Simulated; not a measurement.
Born–Oppenheimer molecular dynamics of F₂H₂Si (5 atoms, charge 0, multiplicity 1). It starts from a relaxed structure.

Level of theory: RKS B3LYP-D4/6-31G*.

```yaml
ensemble: NVT, Langevin thermostat
time_step: 0.5 fs
steps_asked: 166
set_temperature: 1000 K
friction: 0.001 /fs
seed: 930484
```

Frames 1 fs apart, positions in Å, forces in eV/Å.

Velocities at 40.0 fs (Å/ps):

```
Si -1.75 -0.59 -5.01
F 13.76 1.19 -0.19
H -10.39 -9.91 -11.34
H 9.21 12.79 -1.54
F -8.51 -3.88 9.78
```

```xyz
5
Properties=species:S:1:pos:R:3:forces:R:3 time_fs=40.0 energy_less_start_eV=0.063 T=681
Si -0.113 -0.074 -0.054 0.56 0.48 0.20
F 0.517 0.115 1.428 -0.47 -0.39 -0.53
H 1.075 -0.187 -0.967 -0.45 -0.14 0.15
H -0.980 1.083 -0.322 0.03 0.21 -0.06
F -1.089 -1.337 -0.191 0.34 -0.16 0.24
5
Properties=species:S:1:pos:R:3:forces:R:3 time_fs=41.0 energy_less_start_eV=0.067 T=681
Si -0.115 -0.075 -0.059 0.52 0.42 0.53
F 0.531 0.116 1.428 -0.61 -0.42 -0.84
H 1.063 -0.197 -0.977 -0.39 -0.14 0.11
H -0.973 1.095 -0.323 0.04 0.12 -0.05
F -1.098 -1.340 -0.181 0.44 0.03 0.24
5
Properties=species:S:1:pos:R:3:forces:R:3 time_fs=42.0 energy_less_start_eV=0.075 T=657
Si -0.116 -0.075 -0.064 0.40 0.34 0.86
F 0.544 0.117 1.428 -0.73 -0.45 -1.10
H 1.048 -0.208 -0.985 -0.30 -0.15 0.04
H -0.966 1.108 -0.322 0.07 0.03 -0.04
F -1.106 -1.344 -0.171 0.55 0.23 0.24
5
Properties=species:S:1:pos:R:3:forces:R:3 time_fs=43.0 energy_less_start_eV=0.087 T=618
Si -0.118 -0.075 -0.068 0.22 0.26 1.19
F 0.557 0.117 1.427 -0.84 -0.47 -1.33
H 1.031 -0.221 -0.991 -0.15 -0.16 -0.07
H -0.960 1.120 -0.322 0.10 -0.07 -0.03
F -1.115 -1.348 -0.161 0.67 0.43 0.24
5
Properties=species:S:1:pos:R:3:forces:R:3 time_fs=44.0 energy_less_start_eV=0.102 T=601
Si -0.119 -0.074 -0.072 0.01 0.15 1.51
F 0.569 0.117 1.425 -0.92 -0.48 -1.51
H 1.011 -0.234 -0.997 0.03 -0.17 -0.21
H -0.951 1.132 -0.321 0.11 -0.13 -0.02
F -1.123 -1.352 -0.150 0.78 0.63 0.23
5
Properties=species:S:1:pos:R:3:forces:R:3 time_fs=45.0 energy_less_start_eV=0.118 T=570
Si -0.119 -0.074 -0.076 -0.20 0.03 1.78
F 0.579 0.117 1.423 -0.98 -0.49 -1.64
H 0.990 -0.247 -1.005 0.20 -0.19 -0.34
H -0.940 1.143 -0.320 0.09 -0.17 -0.02
F -1.131 -1.355 -0.139 0.88 0.82 0.22
5
Properties=species:S:1:pos:R:3:forces:R:3 time_fs=46.0 energy_less_start_eV=0.132 T=534
Si -0.120 -0.074 -0.078 -0.33 -0.10 1.93
F 0.590 0.116 1.419 -1.02 -0.49 -1.72
H 0.972 -0.260 -1.016 0.30 -0.20 -0.41
H -0.928 1.153 -0.321 0.07 -0.20 -0.01
F -1.139 -1.358 -0.128 0.97 0.99 0.22
5
Properties=species:S:1:pos:R:3:forces:R:3 time_fs=47.0 energy_less_start_eV=0.142 T=515
Si -0.122 -0.073 -0.080 -0.37 -0.26 1.98
F 0.599 0.115 1.415 -1.04 -0.49 -1.78
H 0.957 -0.276 -1.030 0.32 -0.19 -0.40
H -0.916 1.162 -0.321 0.04 -0.21 -0.01
F -1.147 -1.360 -0.118 1.05 1.14 0.21
5
Properties=species:S:1:pos:R:3:forces:R:3 time_fs=48.0 energy_less_start_eV=0.147 T=508
Si -0.123 -0.072 -0.082 -0.30 -0.44 1.91
F 0.608 0.113 1.409 -1.06 -0.48 -1.80
H 0.945 -0.293 -1.048 0.24 -0.16 -0.30
H -0.903 1.169 -0.321 0.00 -0.20 -0.01
F -1.154 -1.362 -0.107 1.12 1.28 0.20
5
Properties=species:S:1:pos:R:3:forces:R:3 time_fs=49.0 energy_less_start_eV=0.147 T=501
Si -0.124 -0.072 -0.082 -0.17 -0.65 1.72
F 0.616 0.112 1.403 -1.05 -0.47 -1.77
H 0.936 -0.314 -1.068 0.09 -0.10 -0.14
H -0.889 1.176 -0.322 -0.04 -0.17 -0.01
F -1.160 -1.363 -0.097 1.16 1.40 0.20
5
Properties=species:S:1:pos:R:3:forces:R:3 time_fs=50.0 energy_less_start_eV=0.146 T=503
Si -0.125 -0.072 -0.081 -0.01 -0.88 1.46
F 0.624 0.110 1.396 -1.02 -0.45 -1.71
H 0.926 -0.337 -1.091 -0.06 -0.03 0.06
H -0.874 1.181 -0.323 -0.10 -0.13 -0.02
F -1.166 -1.364 -0.086 1.20 1.50 0.21
5
Properties=species:S:1:pos:R:3:forces:R:3 time_fs=51.0 energy_less_start_eV=0.146 T=504
Si -0.125 -0.072 -0.080 0.10 -1.11 1.21
F 0.630 0.109 1.389 -0.98 -0.44 -1.63
H 0.914 -0.361 -1.112 -0.18 0.04 0.23
H -0.860 1.184 -0.324 -0.15 -0.06 -0.02
F -1.171 -1.364 -0.075 1.21 1.56 0.21
```

Of the whole run (83 fs, mean temperature of the second half 637 K): The mean temperature of the second half is 36 % below the set value. A run of 0.083 ps of so small a system gives no equilibrium averages.

Run time: 3.2 min on 1 thread of AMD EPYC 7B13 (Zen 3) (shared host), peak memory 0.11 GiB.
